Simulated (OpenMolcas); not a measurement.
# A workflow on C2H3F2 (SMILES [CH2]C(F)F)

We compute a series of 8 runs (UHF/def2-SVPD, CASSCF(3,3)/def2-SVPD, CASPT2(3,3)/def2-SVPD, CASPT2[IPEA 0](3,3)/def2-SVPD, SC-NEVPT2(3,3)/def2-SVPD, PC-NEVPT2(3,3)/def2-SVPD, MC-PDFT[tPBE](3,3)/def2-SVPD, MC-PDFT[ftPBE](3,3)/def2-SVPD) of C2H3F2. 

Program for the calculation: OpenMolcas 26.06.

## 1. The structure to begin with

The species is C2H3F2 (7 atoms), meant as a doublet with charge 0. SMILES: `[CH2]C(F)F`. The C2–F4 distance was set to 2.042 Å, away from the relaxed value. At this shape a bond of the SMILES string is far longer than usual.

Bond lengths: C1–C2 1.473 Å, C2–F3 1.362 Å, C1–H5 1.081 Å, C1–H6 1.081 Å, C2–H7 1.100 Å. Angles: C1–C2–F3 110.7°, C1–C2–H7 113.7°, F3–C2–H7 106.8°, C2–C1–H5 119.5°, C2–C1–H6 119.4°, H5–C1–H6 120.7°. A long bond or contact: C2–F4 2.042 Å.

## 2. A single-point energy at UHF/def2-SVPD (run 1)

Input file step1.input:

```
&GATEWAY
 BasLib=$CurrDir
 Coord
 7
 bohr
 C     -0.32255357     2.33337713     0.64177934
 C      1.22097473     0.01619495     0.67125907
 F      1.50651234    -0.85553571     3.07555761
 F     -0.46449468    -2.77109439    -1.39631863
 H     -1.43635815     2.77727379    -1.01097513
 H     -0.14869877     3.67243706     2.17340236
 H      3.13129887     0.27357565    -0.10617426
 Basis=def2-SVPD
 Group=NoSym

&SEWARD

&SCF
 UHF
 Spin=2
 Scramble=0.25
 PrOrbitals=1
```

The basis set def2-SVPD is read from a file made from the Basis Set Exchange's data (not shown).

The run is started by

```sh
export MOLCAS_MEM=1860
pymolcas step1.input > step1.log
```

Standard output:

```text
--- Start Module: gateway ---
[...]
--- Stop Module: gateway /rc=_RC_ALL_IS_WELL_ ---
--- Start Module: seward ---
[...]
      Basis functions          110
--- Stop Module: seward /rc=_RC_ALL_IS_WELL_ ---
[...]
--- Start Module: scf ---
[...]
       Convergence after  50 Iterations
[...]
::    Total SCF energy                               -276.0024988706
[...]
      Total spin, S                                     0.7441664419
[...]
      Total electronic charge=   33.000000
      Total            charge=   -0.000000
[...]
      Dipole Moment (debye):
      Origin of the operator (angstrom)=    0.2615   -0.2761    0.3965
                   X=  6.5598E-01               Y=  2.7463E+00               Z= -4.8100E-01           Total=  2.8642E+00
      Quadrupole Moment (debye*angstrom):
[...]
--- Stop Module: scf /rc=_RC_ALL_IS_WELL_ ---
[...]
```

Run time: 32 s. Hardware: 1 thread of Arm Neoverse V2, shared host; peak memory 0.65 GiB.

## 3. A single-point energy at CASSCF(3,3)/def2-SVPD (run 2)

Input file step2.inp:

```
&GATEWAY
  BasLib = $CurrDir
  Coord
  7
  bohr
  C     -0.32255357     2.33337713     0.64177934
  C      1.22097473     0.01619495     0.67125907
  F      1.50651234    -0.85553571     3.07555761
  F     -0.46449468    -2.77109439    -1.39631863
  H     -1.43635815     2.77727379    -1.01097513
  H     -0.14869877     3.67243706     2.17340236
  H      3.13129887     0.27357565    -0.10617426
  Basis = def2-SVPD
  Group = NoSym

&SEWARD

&RASSCF
  FileOrb = $CurrDir/step1.UnaOrb
  Spin = 2
  Nactel = 3 0 0
  Inactive = 15
  Ras2 = 3
  OrbListing = Few
```

The basis set def2-SVPD is read from a file made from the Basis Set Exchange's data (not shown).

The run is started by

```sh
export MOLCAS_MEM=1860
pymolcas step2.inp > step2.log
```

Standard output:

```text
--- Start Module: gateway ---
[...]
--- Stop Module: gateway /rc=_RC_ALL_IS_WELL_ ---
--- Start Module: seward ---
[...]
      Basis functions          110
--- Stop Module: seward /rc=_RC_ALL_IS_WELL_ ---
[...]
--- Start Module: rasscf ---
[...]
      Number of active orbitals                  3
[...]
      Spin quantum number                      0.5
[...]
      Active orbitals                            3
[...]
      Number of CSFs                             8
[...]
      Number of root(s) required                 1
[...]
      Convergence after 18 iterations
[...]
      printout of CI-coefficients larger than  0.05 for root  1
      energy=    -276.031603
      conf/sym  111     Coeff  Weight
             1  2u0  -0.95854 0.91880
             4  udu  -0.06044 0.00365
             5  02u   0.08060 0.00650
             8  0u2  -0.25897 0.06706
      Natural orbitals and occupation numbers for root  1
      sym 1:   1.845825   1.004273   0.149902
      ************************************************************************************************************************
      *                                                    Final results                                                     *
[...]
::    RASSCF root number  1 Total energy:   -276.03160297
[...]
      Total electronic charge=   33.000000
      Total            charge=   -0.000000
[...]
      Dipole Moment (debye):
      Origin of the operator (angstrom)=    0.2615   -0.2761    0.3965
                   X=  9.6577E-01               Y=  3.4210E+00               Z=  3.0305E-03           Total=  3.5547E+00
      Quadrupole Moment (debye*angstrom):
[...]
--- Stop Module: rasscf /rc=_RC_ALL_IS_WELL_ ---
[...]
```

Run time: 18 s. Hardware: 1 thread of Arm Neoverse V2, shared host; peak memory 0.65 GiB.

## 4. The energy at CASPT2(3,3)/def2-SVPD (run 3)

Input file step3.input:

```
&GATEWAY
  BasLib = $CurrDir
  Coord
  7
  bohr
  C     -0.32255357     2.33337713     0.64177934
  C      1.22097473     0.01619495     0.67125907
  F      1.50651234    -0.85553571     3.07555761
  F     -0.46449468    -2.77109439    -1.39631863
  H     -1.43635815     2.77727379    -1.01097513
  H     -0.14869877     3.67243706     2.17340236
  H      3.13129887     0.27357565    -0.10617426
  Basis = def2-SVPD
  Group = NoSym

&SEWARD

&RASSCF
  FileOrb = $CurrDir/step2.RasOrb
  Spin = 2
  Nactel = 3 0 0
  Inactive = 15
  Ras2 = 3
  OrbListing = Few

&CASPT2
  IPEA = 0.25
  Imaginary = 0.1
  Frozen = 4
```

The basis set def2-SVPD is read from a file made from the Basis Set Exchange's data (not shown).

The run is started by

```sh
export MOLCAS_MEM=1860
pymolcas step3.input > step3.log
```

Standard output:

```text
--- Start Module: gateway ---
[...]
--- Stop Module: gateway /rc=_RC_ALL_IS_WELL_ ---
[...]
      Basis functions          110
[...]
--- Start Module: rasscf ---
[...]
      Number of active orbitals                  3
[...]
      Spin quantum number                      0.5
[...]
      Active orbitals                            3
[...]
      Number of CSFs                             8
[...]
      Number of root(s) required                 1
[...]
      Convergence after  4 iterations
[...]
      printout of CI-coefficients larger than  0.05 for root  1
      energy=    -276.031603
      conf/sym  111     Coeff  Weight
             1  2u0  -0.95854 0.91880
             4  udu  -0.06044 0.00365
             5  02u   0.08060 0.00650
             8  0u2  -0.25897 0.06706
      Natural orbitals and occupation numbers for root  1
      sym 1:   1.845824   1.004273   0.149903
      ************************************************************************************************************************
      *                                                    Final results                                                     *
[...]
::    RASSCF root number  1 Total energy:   -276.03160297
[...]
      Total electronic charge=   33.000000
      Total            charge=   -0.000000
[...]
      Dipole Moment (debye):
      Origin of the operator (angstrom)=    0.2615   -0.2761    0.3965
                   X=  9.6576E-01               Y=  3.4209E+00               Z=  3.0121E-03           Total=  3.5546E+00
      Quadrupole Moment (debye*angstrom):
[...]
--- Stop Module: rasscf /rc=_RC_ALL_IS_WELL_ ---
[...]
--- Start Module: caspt2 ---
[...]
      E2 (Variational):          -0.6255129680
      Total energy:            -276.6571159391
[...]
      Reference weight:           0.85500
[...]
::    CASPT2 Root  1     Total energy:   -276.65711594
[...]
```

Wall time 12 s (1 thread of Arm Neoverse V2, shared host); peak memory 0.65 GiB.

Runs 4 to 7 aren't shown in full; the table further down has their settings and results.

## 5. A single-point energy at MC-PDFT[ftPBE](3,3)/def2-SVPD (run 8)

Input file step8.inp:

```
&GATEWAY
 BasLib=$CurrDir
 Coord
 7
 bohr
 C     -0.32255357     2.33337713     0.64177934
 C      1.22097473     0.01619495     0.67125907
 F      1.50651234    -0.85553571     3.07555761
 F     -0.46449468    -2.77109439    -1.39631863
 H     -1.43635815     2.77727379    -1.01097513
 H     -0.14869877     3.67243706     2.17340236
 H      3.13129887     0.27357565    -0.10617426
 Basis=def2-SVPD
 Group=NoSym

&SEWARD

&RASSCF
 FileOrb=$CurrDir/step2.RasOrb
 Spin=2
 Nactel=3 0 0
 Inactive=15
 Ras2=3
 OrbListing=Few

&MCPDFT
 KSDFT=FT:PBE
```

The basis set def2-SVPD is read from a file made from the Basis Set Exchange's data (not shown).

The run is started by

```sh
export MOLCAS_MEM=1860
pymolcas step8.inp > step8.log
```

Standard output:

```text
--- Start Module: gateway ---
[...]
--- Stop Module: gateway /rc=_RC_ALL_IS_WELL_ ---
[...]
      Basis functions          110
[...]
--- Start Module: rasscf ---
[...]
      Number of active orbitals                  3
[...]
      Spin quantum number                      0.5
[...]
      Active orbitals                            3
[...]
      Number of CSFs                             8
[...]
      Number of root(s) required                 1
[...]
      Convergence after  4 iterations
[...]
      printout of CI-coefficients larger than  0.05 for root  1
      energy=    -276.031603
      conf/sym  111     Coeff  Weight
             1  2u0  -0.95854 0.91880
             4  udu  -0.06044 0.00365
             5  02u   0.08060 0.00650
             8  0u2  -0.25897 0.06706
      Natural orbitals and occupation numbers for root  1
      sym 1:   1.845824   1.004273   0.149903
      ************************************************************************************************************************
      *                                                    Final results                                                     *
[...]
::    RASSCF root number  1 Total energy:   -276.03160297
[...]
      Total electronic charge=   33.000000
      Total            charge=   -0.000000
[...]
      Dipole Moment (debye):
      Origin of the operator (angstrom)=    0.2615   -0.2761    0.3965
                   X=  9.6576E-01               Y=  3.4209E+00               Z=  3.0121E-03           Total=  3.5546E+00
      Quadrupole Moment (debye*angstrom):
[...]
--- Stop Module: rasscf /rc=_RC_ALL_IS_WELL_ ---
[...]
--- Start Module: mcpdft ---
[...]
::    MCPDFT root number  1 Total energy:   -277.11239874
--- Stop Module: mcpdft /rc=_RC_ALL_IS_WELL_ ---
[...]
```

It took 11 s on 1 thread of Arm Neoverse V2, shared host; peak memory 0.65 GiB.

## 6. Overview of the runs

```tsv
run	level	scramble	active rule	energy (Eh)	dipole moment (D) of the reference	wall time
1	UHF/def2-SVPD	0.25	–	-276.002499	2.86	32 s
2	CASSCF(3,3)/def2-SVPD	–	uhf natural orbitals	-276.031603	3.55	18 s
3	CASPT2(3,3)/def2-SVPD	–	uhf natural orbitals	-276.657116	3.55	12 s
4	CASPT2[IPEA 0](3,3)/def2-SVPD	–	uhf natural orbitals	-276.663977	3.55	12 s
5	SC-NEVPT2(3,3)/def2-SVPD	–	uhf natural orbitals	-276.654426	3.55	11 s
6	PC-NEVPT2(3,3)/def2-SVPD	–	uhf natural orbitals	-276.654988	3.55	11 s
7	MC-PDFT[tPBE](3,3)/def2-SVPD	–	uhf natural orbitals	-277.014713	3.55	11 s
8	MC-PDFT[ftPBE](3,3)/def2-SVPD	–	uhf natural orbitals	-277.112399	3.55	11 s
```

## 7. Outcome

| quantity | value |
| --- | --- |
| run 8, MC-PDFT[ftPBE](3,3)/def2-SVPD: total energy | -277.11240 Eh |
| run 8, MC-PDFT[ftPBE](3,3)/def2-SVPD: dipole moment (CASSCF density) | 3.55 D |

What this shows: Below the UHF energy at the same shape and in the same basis (def2-SVPD): CASSCF(3,3) -29.1 mEh; CASPT2(3,3) -654.6 mEh; CASPT2[IPEA 0](3,3) -661.5 mEh; SC-NEVPT2(3,3) -651.9 mEh; PC-NEVPT2(3,3) -652.5 mEh. Active-space methods hold only the correlation inside their space unless a perturbation or CI step follows. Spin contamination of the reference: run 1 ⟨S²⟩ = 1.30. All runs together took 2 min, the longest 32 s.
